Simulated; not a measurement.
Input (HF/def2-TZVP):

Input:
```yaml
crystal:
  periodic: [false, false, false]
  atoms:
    - {symbol: C, position_ang: [0.00439699, 0.00529408, 0.50425813]}
    - {symbol: F, position_ang: [-0.01696785, 1.10243765, -0.30214647]}
    - {symbol: F, position_ang: [0.01189880, -1.10854091, -0.27918568]}
    - {symbol: H, position_ang: [-0.90251824, -0.00024261, 1.11129806]}
    - {symbol: H, position_ang: [0.92175780, 0.02340746, 1.09514257]}
basis:
  gaussian:
    orbitals: def2-TZVP
hamiltonian:
  xc: {name: HF}
relax: {f_tol: 0.003, max_steps: 100}
```

Output:

```
Functional definition: HF
integrals: 0.02 GiB planned
715 factors; their error is unknown
mean field: 0.16 GiB planned
mean field evaluation 1: about -6474.8132 eV, gradient 2.9e1 eV
mean field evaluation 2: about -6475.9780 eV, gradient 1.7e1 eV
mean field evaluation 4: about -6476.3875 eV, gradient 4.6e-1 eV
mean field evaluation 8: about -6476.5058 eV, gradient 5.3e-1 eV
mean field -6476.50602583 eV, -238.0072065158 hartree, gradient 2.3e-5 eV, S^2 0.000000; 0 other end points of the search recorded, 0 dependent functions left out
the calculation of the forces begins
reference -6476.50602583 eV, -238.0072065158 hartree; 13, 13 occupied and 92, 92 virtual orbitals, 715 factors
relax step   1: F+E_penalty+E_count = -6476.50602583 eV  Δ(F+E_penalty+E_count) = +0.000e0 eV  max|allowed force component| = 1.198e0 eV/Å  Δτ_max = 0.0000 Å  (32 SCF iters, accepted)
these checks for a lower state are left out or cut short: starts, cluster_reference, orbital_swaps, neighbouring_geometries, increment
integrals: 0.02 GiB planned
715 factors; their error is unknown
mean field: 0.16 GiB planned
mean field evaluation 16: about -6476.4218 eV, gradient 2.0e0 eV
mean field -6476.54747586 eV, -238.0087297764 hartree, gradient 2.3e-5 eV, S^2 0.000000; 0 other end points of the search recorded, 0 dependent functions left out
the calculation of the forces begins
reference -6476.54747586 eV, -238.0087297764 hartree; 13, 13 occupied and 92, 92 virtual orbitals, 715 factors
relax step   2: F+E_penalty+E_count = -6476.54747586 eV  Δ(F+E_penalty+E_count) = -4.145e-2 eV  max|allowed force component| = 5.434e-1 eV/Å  Δτ_max = 0.0189 Å  (28 SCF iters, accepted)
these checks for a lower state are left out or cut short: starts, cluster_reference, orbital_swaps, neighbouring_geometries, increment
integrals: 0.02 GiB planned
715 factors; their error is unknown
mean field: 0.16 GiB planned
mean field -6476.55341771 eV, -238.0089481351 hartree, gradient 2.3e-5 eV, S^2 0.000000; 0 other end points of the search recorded, 0 dependent functions left out
the calculation of the forces begins
reference -6476.55341771 eV, -238.0089481351 hartree; 13, 13 occupied and 92, 92 virtual orbitals, 715 factors
relax step   3: F+E_penalty+E_count = -6476.55341771 eV  Δ(F+E_penalty+E_count) = -5.942e-3 eV  max|allowed force component| = 5.539e-2 eV/Å  Δτ_max = 0.0085 Å  (29 SCF iters, accepted)
these checks for a lower state are left out or cut short: starts, cluster_reference, orbital_swaps, neighbouring_geometries, increment
integrals: 0.02 GiB planned
715 factors; their error is unknown
mean field: 0.16 GiB planned
mean field evaluation 32: about -6476.5532 eV, gradient 5.3e-1 eV
mean field -6476.55349911 eV, -238.0089511267 hartree, gradient 2.3e-5 eV, S^2 0.000000; 0 other end points of the search recorded, 0 dependent functions left out
the calculation of the forces begins
reference -6476.55349911 eV, -238.0089511267 hartree; 13, 13 occupied and 92, 92 virtual orbitals, 715 factors
relax step   4: F+E_penalty+E_count = -6476.55349911 eV  Δ(F+E_penalty+E_count) = -8.141e-5 eV  max|allowed force component| = 1.173e-2 eV/Å  Δτ_max = 0.0012 Å  (29 SCF iters, accepted)
these checks for a lower state are left out or cut short: starts, cluster_reference, orbital_swaps, neighbouring_geometries, increment
integrals: 0.02 GiB planned
715 factors; their error is unknown
mean field: 0.16 GiB planned
mean field -6476.55350488 eV, -238.0089513386 hartree, gradient 2.3e-5 eV, S^2 0.000000; 0 other end points of the search recorded, 0 dependent functions left out
the calculation of the forces begins
reference -6476.55350488 eV, -238.0089513386 hartree; 13, 13 occupied and 92, 92 virtual orbitals, 715 factors
relax step   5: F+E_penalty+E_count = -6476.55350488 eV  Δ(F+E_penalty+E_count) = -5.767e-6 eV  max|allowed force component| = 8.541e-4 eV/Å  Δτ_max = 0.0005 Å  (29 SCF iters, accepted)
integrals: 0.02 GiB planned
715 factors; their error is unknown
mean field: 0.16 GiB planned
mean field evaluation 64: about -6476.5535 eV, gradient 2.3e-5 eV
mean field -6476.55350488 eV, -238.0089513386 hartree, gradient 2.3e-5 eV, S^2 0.000000; 1 other end points of the search recorded, 0 dependent functions left out
the calculation of the forces begins
reference -6476.55350488 eV, -238.0089513386 hartree; 13, 13 occupied and 92, 92 virtual orbitals, 715 factors
Total energy: -6476.55350488 eV, -238.0089513386 hartree
Atom 0 at     0.004350     0.005237     0.498836 Å, force    -0.000007    -0.000009    -0.000813 eV/Å
Atom 1 at    -0.016557     1.076859    -0.293211 Å, force    -0.000006     0.000854     0.000596 eV/Å
Atom 2 at     0.011639    -1.082780    -0.270783 Å, force     0.000016    -0.000841     0.000613 eV/Å
Atom 3 at    -0.889408    -0.000135     1.105224 Å, force     0.000680     0.000007    -0.000204 eV/Å
Atom 4 at     0.908543     0.023174     1.089301 Å, force    -0.000684    -0.000011    -0.000192 eV/Å
Dipole moment:     0.003756     0.004522     0.430696 e Å
```
